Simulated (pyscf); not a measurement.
H₃Si–AsH–SiH₃ + gallane (GaH₃) → H₃Si–As(SiH₃)–GaH₂ + hydrogen (H₂), a four-centre exchange (singlet surface; As–H, Ga–H broken, As–Ga, H–H formed). Structures and frequencies: ωB97X-D3(BJ)/def2-SVP in PySCF. Energies in kcal/mol from the separated reactants.

Small-basis levels: PySCF, no dispersion term, spherical d functions. 

Problem. Quick HF/3-21G single points give ΔE‡ = 37.9 kcal/mol and ΔE = -0.4 kcal/mol. What does ωB97M-D3(BJ)/def2-TZVP give, and how far is the quick result from it?

Solution. ωB97M-D3(BJ)/def2-TZVP gives ΔE‡ = 15.5 kcal/mol and ΔE = -13.3 kcal/mol. HF/3-21G lies 22.4 kcal/mol over it in the barrier and 12.9 kcal/mol over it in the reaction energy, so on this step it does not hold to within 3.0 kcal/mol. ωB97M-D3(BJ)/def2-TZVP has limits of its own. On the reactant side the descent ends in a complex, 7.5 kcal/mol under the separated species and 16.6 kcal/mol under the saddle at ωB97X-D3(BJ)/def2-TZVP. At the saddle there is also a short Ga–H contact that neither side keeps. At ωB97X-D3(BJ)/def2-TZVP the barrier from the zero used here is 9.1 kcal/mol. In H₃Si–As(SiH₃)–GaH₂ the gallium leans towards one silyl group, with a short Ga–Si contact. One saddle was located; it need not be the lowest between these sides. In the def2 sets elements up to Kr have no core potential.
